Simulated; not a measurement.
The input, for the program:

```yaml
crystal:
  periodic: [false, false, false]
  atoms:
    - {symbol: Ta, position_ang: [0.022387, -0.000621, 0.363794]}
    - {symbol: Si, position_ang: [-0.142487, 0.007753, -2.125415]}
    - {symbol: H, position_ang: [-0.065867, 1.160982, -3.052195]}
    - {symbol: H, position_ang: [0.017242, -1.265593, -3.033981]}
basis:
  gaussian: {orbitals: def2-SVP}
magnetization: {spin_polarized: false, initial_magnetization: 5}
correlation: {method: mp2, electrons: outside_noble_gas}
output: {forces: true}
```

```sh
$ dft run in.yaml --threads 1 --pin off --events-out ev --progress --plain --max-ram 2393MiB
```

Output:

```
588 factors; integrals over basis functions are off by at most 1.2e-3 eV
mean field evaluation 1: about -9420.1927 eV, gradient 1.1e1 eV
mean field evaluation 2: about -9420.1965 eV, gradient 1.1e1 eV
mean field evaluation 4: about -9421.8811 eV, gradient 2.5e0 eV
mean field evaluation 8: about -9422.0276 eV, gradient 2.8e-1 eV
mean field evaluation 16: about -9422.0398 eV, gradient 1.7e-6 eV
mean field evaluation 32: about -9421.9433 eV, gradient 6.3e-1 eV
mean field evaluation 64: about -9421.7537 eV, gradient 9.6e-2 eV
mean field evaluation 96: about -9421.7646 eV, gradient 1.5e0 eV
mean field evaluation 128: about -9422.0397 eV, gradient 1.3e-2 eV
mean field -9422.03979808 eV, -346.2535760916 hartree, gradient 1.7e-6 eV, S^2 8.750000; 13 other end points of the search recorded, 0 dependent functions left out
mean field evaluation 160: about -9421.9104 eV, gradient 2.5e0 eV
mean field evaluation 192: about -9421.6339 eV, gradient 4.2e0 eV
mean field evaluation 224: about -9422.1230 eV, gradient 3.6e-1 eV
mean field evaluation 256: about -9422.1894 eV, gradient 3.7e-1 eV
9 core orbitals not correlated: weight in the atoms' cores, before any rotation towards them, 0.999 or more for the frozen orbitals, at most 0.000 for the correlated occupied ones
reference -9422.03979808 eV, -346.2535760916 hartree; 8, 3 occupied and 43, 48 virtual orbitals, 588 factors
second order -3.89612238 eV of doubles, -0.03661260 eV of singles
the calculation of the forces begins
Total energy: -9425.97253307 eV, -346.3981014365 hartree
Atom 0 at     0.022387    -0.000621     0.363794 Å, force    -0.026076     0.010483     0.391166 eV/Å
Atom 1 at    -0.142487     0.007753    -2.125415 Å, force     0.273415    -1.142611    -0.925920 eV/Å
Atom 2 at    -0.065867     1.160982    -3.052195 Å, force    -0.059506     0.141893    -0.132244 eV/Å
Atom 3 at     0.017242    -1.265593    -3.033981 Å, force    -0.187832     0.990235     0.666999 eV/Å
Dipole moment:     0.023026     0.021188     0.597171 e Å
```

Forces (eV/Å):
```
Ta  -0.026  0.010  0.391
Si   0.273 -1.143 -0.926
H   -0.060  0.142 -0.132
H   -0.188  0.990  0.667
```

Ran on 1 thread of Arm Neoverse V2, shared host: 5 s wall, 0.11 GiB peak host memory.
